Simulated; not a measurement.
# Which method gave which barrier?

Saddle point of C3H5F, closed shell (C₃H₅F (C=C(C)F) → C₃H₅F (C=C(C)F); bonds formed: H1–C5; bonds broken: H1–C2), PBE0-D4/def2-TZVP structure:

```xyz
9
angstrom
H -0.3811 -0.9362 -0.3503
C 0.8250 -0.2210 -0.7999
C 0.2202 0.5410 0.2024
F 0.6944 1.7060 0.6383
C -0.9400 -0.0615 0.6942
H 1.9085 -0.2578 -0.9190
H 0.2813 -0.3113 -1.7366
H -0.8090 -0.9854 1.2514
H -1.7992 0.5262 1.0195
```

Program: an electronic-structure code. Basis: def2-TZVPP, with def2-QZVPP for the basis limit. Cores are frozen in the correlated methods. Extrapolation: Hartree–Fock as exp(−7.88 √X), correlation as X^−2.97. Four methods, as single points on the PBE0-D4 structures, gave these electronic barriers from the start structure: 285.3, 325.2, 337.1, 419.1 kJ/mol.

(1) The methods were, in alphabetical order, HF, MP2, r2SCAN-D4, SPW92. Which gave which? (Judge from chemistry; the calculation decides.)

No T1 diagnostic of these runs exceeds 0.013. The restricted Hartree–Fock reference is unstable towards an unrestricted one at one or more of these structures.

Answers

(1) Computed: SPW92 285.3; r2SCAN-D4 325.2; MP2 337.1; HF 419.1 kJ/mol. For comparison, CCSD(T) at an estimated basis limit (MP2 extrapolated from triple and quadruple zeta, plus CCSD(T) − MP2 in triple zeta) gives 343.5 kJ/mol.

For scale, one of the runs: CCSD(T)/def2-TZVPP, 194 basis functions, launched by `dft run in.yaml --threads 2 --pin off --events-out ev --progress --plain --max-ram 4352MiB`. Time: 48 s of wall clock on 2 CPU threads of an Intel Xeon Platinum 8488C; the host was shared. Peak host memory: 2.4 GiB.
